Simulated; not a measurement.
# How the Voigt–Reuss–Hill bulk modulus of α-quartz (SiO2) moves with the method

No measured bulk modulus is used here.

```json
[
 {"level (code)": "LDA", "value (GPa)": "28.7", "cell (Å³/atom)": "12.56"},
 {"level (code)": "PBE", "value (GPa)": "44.1", "cell (Å³/atom)": "12.56"},
 {"level (code)": "PBEsol", "value (GPa)": "31.3", "cell (Å³/atom)": "12.84"},
 {"level (code)": "r²SCAN", "value (GPa)": "37.9", "cell (Å³/atom)": "12.62"},
 {"level (code)": "HSE06", "value (GPa)": "32.1", "cell (Å³/atom)": "13.07"}
]
```

PBEsol, r²SCAN and HSE06 are at their own equilibrium cells, LDA and PBE at the measured cell. There PBE is under about 2.3 GPa of compression, which stiffens quartz, and LDA under about 0.8 GPa of tension, which softens it. Their differences from the other rows therefore mix the effect of the functional with that of the stress. Cutoffs differ between the levels. The program's density-functional and Hartree–Fock values are scalar-relativistic unless marked +SOC, with PAW data made under PBE.

The program is an electronic-structure code.
